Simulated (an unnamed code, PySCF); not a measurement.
Dimer: HCl (SMILES Cl) (first 2 atoms) with H2S (SMILES S); geometry from B3LYP-D3(BJ)/def2-TZVP.
(charge 0, multiplicity 1):
```xyz
5

Cl    -0.23467     0.31585    -0.70187
H     -0.51165     0.48620     0.55672
S     -0.90400     0.61447     2.90848
H      0.39000     0.37992     3.18275
H     -1.21855    -0.69004     2.97155
```

```
level                                                                 interaction energy (meV)  minus MP2/CBS(aug-cc-pV(T+d)Z, aug-cc-pV(Q+d)Z) + ΔCCSD(T)/aug-cc-pV(T+d)Z  cost
--------------------------------------------------------------------  ------------------------  --------------------------------------------------------------------------  ----
HF/3-21G (no counterpoise)                                                              -129.6                                                                        20.1     -
BLYP/def2-TZVPPD                                                                        -115.6                                                                        34.1    ×1
revPBE-D3(BJ)/def2-TZVPPD                                                               -193.3                                                                       -43.6    ×1
r2SCAN-D4/def2-TZVPPD                                                                   -184.3                                                                       -34.6    ×2
B3LYP/6-31G*                                                                            -135.1                                                                        14.6     -
B3LYP/LANL2DZ (no counterpoise)                                                         -151.5                                                                        -1.8     -
PBE0-D3(BJ)/def2-TZVPPD                                                                 -197.7                                                                       -48.0    ×1
CAM-B3LYP-D4/def2-TZVPPD                                                                -166.8                                                                       -17.1    ×2
wB97X-V/def2-TZVPPD                                                                     -151.7                                                                        -2.0    ×3
wB97M-V/def2-TZVPPD                                                                     -146.7                                                                         3.0    ×3
SCS-MP2/aug-cc-pV(D+d)Z                                                                 -101.7                                                                        48.0     -
CCSD/aug-cc-pV(D+d)Z                                                                     -94.2                                                                        55.5     -
CCSD(T)/aug-cc-pV(D+d)Z                                                                 -108.5                                                                        41.2    ×3
MP2/CBS(aug-cc-pV(T+d)Z, aug-cc-pV(Q+d)Z) + ΔCCSD(T)/aug-cc-pV(T+d)Z                    -149.7                                                                         0.0   ×20
```

 The comparison column counts from a level with limits of its own.

The rows run from -197.7 (PBE0-D3(BJ)/def2-TZVPPD) to -94.2 meV (CCSD/aug-cc-pV(D+d)Z). The 3 functionals in def2-TZVPPD without D3 or D4 span 36.1, from wB97X-V to BLYP.

Monomers are frozen at their geometry in the pair; levels with a basis set take the counterpoise correction. Rows marked so take none.

Frozen-core correlation. CBS(a, b) extrapolates the correlation energy as X⁻³ and adds the Hartree–Fock energy of set b. Rows in 3-21G, 6-31G*, LANL2DZ carry no dispersion term and start afresh at each structure (6-31G* with six Cartesian d functions). LANL2DZ brings its own core potentials from Na on.

Programs: unnamed code; PySCF for 3-21G rows, 6-31G* rows, LANL2DZ rows, the dispersion terms.

Costs are rough ratios of core time to PBE/def2-TZVPPD (about 3 s over the structures, on one shared machine); a dash marks a level with no comparable run of its own.
